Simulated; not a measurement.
Input (B3LYP-D3(BJ)/def2-TZVP):

Input:
```yaml
crystal:
  periodic: [false, false, false]
  atoms:
    - {symbol: N, position_ang: [-1.03667998, 0.21808101, -0.21962705]}
    - {symbol: C, position_ang: [0.37808200, 0.45320407, -0.18396338]}
    - {symbol: O, position_ang: [0.86383478, -0.57204883, 0.48523770]}
    - {symbol: H, position_ang: [-1.34697465, -0.53304039, -0.83605118]}
    - {symbol: H, position_ang: [-1.42309263, 0.09168818, 0.70895255]}
    - {symbol: H, position_ang: [0.84765684, 0.77195130, -1.11363335]}
basis:
  gaussian:
    orbitals: def2-TZVP
hamiltonian:
  xc: b3lyp
  dispersion: d3bj
magnetization: {spin_polarized: true, initial_magnetization: 2}
phonons: {temperatures: {t_min: 298.15, t_max: 298.15, t_step: 100}}
```

Output:

```
WARN dft: RAYON_NUM_THREADS=1 ignored (pool sized by the plan → 1); use --threads N
Functional definition: B3LYP
integrals: 0.02 GiB planned
618 factors; their error is unknown
mean field: 0.35 GiB planned
mean field evaluation 1: about -4616.7366 eV, gradient 3.4e1 eV
mean field evaluation 2: about -4614.3008 eV, gradient 4.1e1 eV
mean field evaluation 4: about -4621.1892 eV, gradient 4.6e0 eV
mean field evaluation 8: about -4621.2726 eV, gradient 1.8e-1 eV
mean field evaluation 16: about -4621.2724 eV, gradient 6.4e-4 eV
mean field -4621.27235610 eV, -169.8286266758 hartree, gradient 4.1e-5 eV, S^2 2.008662; 0 other end points of the search recorded, 0 dependent functions left out
the calculation of the forces begins
reference -4621.27255480 eV, -169.8286339777 hartree; 13, 11 occupied and 98, 100 virtual orbitals, 618 factors
these checks for a lower state are left out or cut short: stability, starts, cluster_reference, orbital_swaps, neighbouring_geometries, increment
integrals: 0.02 GiB planned
618 factors; their error is unknown
mean field: 0.35 GiB planned
mean field -4621.27221787 eV, -169.8286215960 hartree, gradient 2.7e-6 eV, S^2 2.008641; 0 other end points of the search recorded, 0 dependent functions left out
the calculation of the forces begins
reference -4621.27241665 eV, -169.8286289011 hartree; 13, 11 occupied and 98, 100 virtual orbitals, 618 factors
these checks for a lower state are left out or cut short: stability, starts, cluster_reference, orbital_swaps, neighbouring_geometries, increment
integrals: 0.02 GiB planned
618 factors; their error is unknown
mean field: 0.35 GiB planned
mean field evaluation 32: about -4621.2722 eV, gradient 1.5e-4 eV
mean field -4621.27223539 eV, -169.8286222399 hartree, gradient 2.8e-6 eV, S^2 2.008685; 0 other end points of the search recorded, 0 dependent functions left out
the calculation of the forces begins
reference -4621.27243400 eV, -169.8286295386 hartree; 13, 11 occupied and 98, 100 virtual orbitals, 618 factors
these checks for a lower state are left out or cut short: stability, starts, cluster_reference, orbital_swaps, neighbouring_geometries, increment
integrals: 0.02 GiB planned
618 factors; their error is unknown
mean field: 0.35 GiB planned
mean field -4621.27226907 eV, -169.8286234776 hartree, gradient 2.8e-6 eV, S^2 2.008654; 0 other end points of the search recorded, 0 dependent functions left out
the calculation of the forces begins
reference -4621.27246784 eV, -169.8286307822 hartree; 13, 11 occupied and 98, 100 virtual orbitals, 618 factors
these checks for a lower state are left out or cut short: stability, starts, cluster_reference, orbital_swaps, neighbouring_geometries, increment
integrals: 0.02 GiB planned
618 factors; their error is unknown
mean field: 0.35 GiB planned
mean field -4621.27226781 eV, -169.8286234312 hartree, gradient 2.7e-6 eV, S^2 2.008671; 0 other end points of the search recorded, 0 dependent functions left out
the calculation of the forces begins
reference -4621.27246643 eV, -169.8286307304 hartree; 13, 11 occupied and 98, 100 virtual orbitals, 618 factors
these checks for a lower state are left out or cut short: stability, starts, cluster_reference, orbital_swaps, neighbouring_geometries, increment
integrals: 0.02 GiB planned
618 factors; their error is unknown
mean field: 0.35 GiB planned
mean field -4621.27216896 eV, -169.8286197987 hartree, gradient 2.7e-6 eV, S^2 2.008661; 0 other end points of the search recorded, 0 dependent functions left out
the calculation of the forces begins
reference -4621.27236774 eV, -169.8286271036 hartree; 13, 11 occupied and 98, 100 virtual orbitals, 618 factors
these checks for a lower state are left out or cut short: stability, starts, cluster_reference, orbital_swaps, neighbouring_geometries, increment
[...]
mean field -4621.27229254 eV, -169.8286243401 hartree, gradient 2.7e-6 eV, S^2 2.008663; 0 other end points of the search recorded, 0 dependent functions left out
the calculation of the forces begins
reference -4621.27249133 eV, -169.8286316454 hartree; 13, 11 occupied and 98, 100 virtual orbitals, 618 factors
these checks for a lower state are left out or cut short: stability, starts, cluster_reference, orbital_swaps, neighbouring_geometries, increment
integrals: 0.02 GiB planned
618 factors; their error is unknown
mean field: 0.35 GiB planned
mean field -4621.27229439 eV, -169.8286244080 hartree, gradient 2.8e-6 eV, S^2 2.008660; 0 other end points of the search recorded, 0 dependent functions left out
the calculation of the forces begins
reference -4621.27249302 eV, -169.8286317076 hartree; 13, 11 occupied and 98, 100 virtual orbitals, 618 factors
these checks for a lower state are left out or cut short: stability, starts, cluster_reference, orbital_swaps, neighbouring_geometries, increment
integrals: 0.02 GiB planned
618 factors; their error is unknown
mean field: 0.35 GiB planned
mean field -4621.27230351 eV, -169.8286247433 hartree, gradient 2.7e-6 eV, S^2 2.008665; 0 other end points of the search recorded, 0 dependent functions left out
the calculation of the forces begins
reference -4621.27250227 eV, -169.8286320474 hartree; 13, 11 occupied and 98, 100 virtual orbitals, 618 factors
these checks for a lower state are left out or cut short: stability, starts, cluster_reference, orbital_swaps, neighbouring_geometries, increment
integrals: 0.02 GiB planned
618 factors; their error is unknown
mean field: 0.35 GiB planned
mean field evaluation 192: about -4621.2721 eV, gradient 2.6e-1 eV
mean field -4621.27231137 eV, -169.8286250321 hartree, gradient 2.8e-6 eV, S^2 2.008659; 0 other end points of the search recorded, 0 dependent functions left out
the calculation of the forces begins
reference -4621.27251004 eV, -169.8286323330 hartree; 13, 11 occupied and 98, 100 virtual orbitals, 618 factors
these checks for a lower state are left out or cut short: stability, starts, cluster_reference, orbital_swaps, neighbouring_geometries, increment
integrals: 0.02 GiB planned
618 factors; their error is unknown
mean field: 0.35 GiB planned
mean field -4621.27233442 eV, -169.8286258790 hartree, gradient 2.7e-6 eV, S^2 2.008666; 0 other end points of the search recorded, 0 dependent functions left out
the calculation of the forces begins
reference -4621.27253314 eV, -169.8286331819 hartree; 13, 11 occupied and 98, 100 virtual orbitals, 618 factors
these checks for a lower state are left out or cut short: stability, starts, cluster_reference, orbital_swaps, neighbouring_geometries, increment
integrals: 0.02 GiB planned
618 factors; their error is unknown
mean field: 0.35 GiB planned
mean field -4621.27234540 eV, -169.8286262825 hartree, gradient 2.7e-6 eV, S^2 2.008664; 0 other end points of the search recorded, 0 dependent functions left out
the calculation of the forces begins
reference -4621.27254410 eV, -169.8286335848 hartree; 13, 11 occupied and 98, 100 virtual orbitals, 618 factors
these checks for a lower state are left out or cut short: stability, starts, cluster_reference, orbital_swaps, neighbouring_geometries, increment
integrals: 0.02 GiB planned
618 factors; their error is unknown
mean field: 0.35 GiB planned
mean field -4621.27234622 eV, -169.8286263129 hartree, gradient 2.8e-6 eV, S^2 2.008660; 0 other end points of the search recorded, 0 dependent functions left out
the calculation of the forces begins
reference -4621.27254491 eV, -169.8286336142 hartree; 13, 11 occupied and 98, 100 virtual orbitals, 618 factors
these checks for a lower state are left out or cut short: stability, starts, cluster_reference, orbital_swaps, neighbouring_geometries, increment
integrals: 0.02 GiB planned
618 factors; their error is unknown
mean field: 0.35 GiB planned
mean field evaluation 224: about -4621.2722 eV, gradient 2.7e-6 eV
mean field -4621.27224496 eV, -169.8286225915 hartree, gradient 2.7e-6 eV, S^2 2.008666; 0 other end points of the search recorded, 0 dependent functions left out
the calculation of the forces begins
reference -4621.27244364 eV, -169.8286298930 hartree; 13, 11 occupied and 98, 100 virtual orbitals, 618 factors
these checks for a lower state are left out or cut short: stability, starts, cluster_reference, orbital_swaps, neighbouring_geometries, increment
integrals: 0.02 GiB planned
618 factors; their error is unknown
mean field: 0.35 GiB planned
mean field -4621.27223385 eV, -169.8286221832 hartree, gradient 2.8e-6 eV, S^2 2.008659; 0 other end points of the search recorded, 0 dependent functions left out
the calculation of the forces begins
reference -4621.27243255 eV, -169.8286294854 hartree; 13, 11 occupied and 98, 100 virtual orbitals, 618 factors
these checks for a lower state are left out or cut short: stability, starts, cluster_reference, orbital_swaps, neighbouring_geometries, increment
integrals: 0.02 GiB planned
618 factors; their error is unknown
mean field: 0.35 GiB planned
mean field -4621.27233506 eV, -169.8286259026 hartree, gradient 2.8e-6 eV, S^2 2.008662; 0 other end points of the search recorded, 0 dependent functions left out
the calculation of the forces begins
reference -4621.27253381 eV, -169.8286332066 hartree; 13, 11 occupied and 98, 100 virtual orbitals, 618 factors
these checks for a lower state are left out or cut short: stability, starts, cluster_reference, orbital_swaps, neighbouring_geometries, increment
integrals: 0.02 GiB planned
618 factors; their error is unknown
mean field: 0.35 GiB planned
mean field -4621.27231269 eV, -169.8286250804 hartree, gradient 2.7e-6 eV, S^2 2.008663; 0 other end points of the search recorded, 0 dependent functions left out
the calculation of the forces begins
reference -4621.27251133 eV, -169.8286323802 hartree; 13, 11 occupied and 98, 100 virtual orbitals, 618 factors
these checks for a lower state are left out or cut short: stability, starts, cluster_reference, orbital_swaps, neighbouring_geometries, increment
integrals: 0.02 GiB planned
618 factors; their error is unknown
mean field: 0.35 GiB planned
mean field -4621.27234459 eV, -169.8286262526 hartree, gradient 2.7e-6 eV, S^2 2.008663; 0 other end points of the search recorded, 0 dependent functions left out
the calculation of the forces begins
reference -4621.27254331 eV, -169.8286335554 hartree; 13, 11 occupied and 98, 100 virtual orbitals, 618 factors
these checks for a lower state are left out or cut short: stability, starts, cluster_reference, orbital_swaps, neighbouring_geometries, increment
integrals: 0.02 GiB planned
618 factors; their error is unknown
mean field: 0.35 GiB planned
mean field evaluation 256: about -4621.2723 eV, gradient 1.5e-4 eV
mean field -4621.27233273 eV, -169.8286258168 hartree, gradient 2.8e-6 eV, S^2 2.008662; 0 other end points of the search recorded, 0 dependent functions left out
the calculation of the forces begins
reference -4621.27253139 eV, -169.8286331177 hartree; 13, 11 occupied and 98, 100 virtual orbitals, 618 factors
these checks for a lower state are left out or cut short: stability, starts, cluster_reference, orbital_swaps, neighbouring_geometries, increment
integrals: 0.02 GiB planned
618 factors; their error is unknown
mean field: 0.35 GiB planned
mean field -4621.27227459 eV, -169.8286236805 hartree, gradient 2.7e-6 eV, S^2 2.008662; 0 other end points of the search recorded, 0 dependent functions left out
the calculation of the forces begins
reference -4621.27247320 eV, -169.8286309790 hartree; 13, 11 occupied and 98, 100 virtual orbitals, 618 factors
these checks for a lower state are left out or cut short: stability, starts, cluster_reference, orbital_swaps, neighbouring_geometries, increment
integrals: 0.02 GiB planned
618 factors; their error is unknown
mean field: 0.35 GiB planned
mean field -4621.27228804 eV, -169.8286241745 hartree, gradient 2.8e-6 eV, S^2 2.008663; 0 other end points of the search recorded, 0 dependent functions left out
the calculation of the forces begins
reference -4621.27248682 eV, -169.8286314797 hartree; 13, 11 occupied and 98, 100 virtual orbitals, 618 factors
Total energy: -4621.39153445 eV, -169.8330063995 hartree
Atom 0 at    -1.036680     0.218081    -0.219627 Å, force    -0.000705     0.000229     0.000436 eV/Å
Atom 1 at     0.378082     0.453204    -0.183963 Å, force     0.000687    -0.000722    -0.000002 eV/Å
Atom 2 at     0.863835    -0.572049     0.485238 Å, force    -0.000102     0.000652    -0.000204 eV/Å
Atom 3 at    -1.346975    -0.533040    -0.836051 Å, force    -0.000065    -0.000081    -0.000126 eV/Å
Atom 4 at    -1.423093     0.091688     0.708953 Å, force    -0.000244    -0.000206     0.000028 eV/Å
Atom 5 at     0.847657     0.771951    -1.113633 Å, force     0.000429     0.000129    -0.000132 eV/Å
Dipole moment:    -0.400275    -0.060363    -0.213112 e Å
Vibrations: 284.58 452.90 728.88 810.09 1010.83 1137.01 1232.04 1301.06 1634.39 3087.74 3398.97 3550.34 cm⁻¹, zero-point energy 1.154841 eV
```
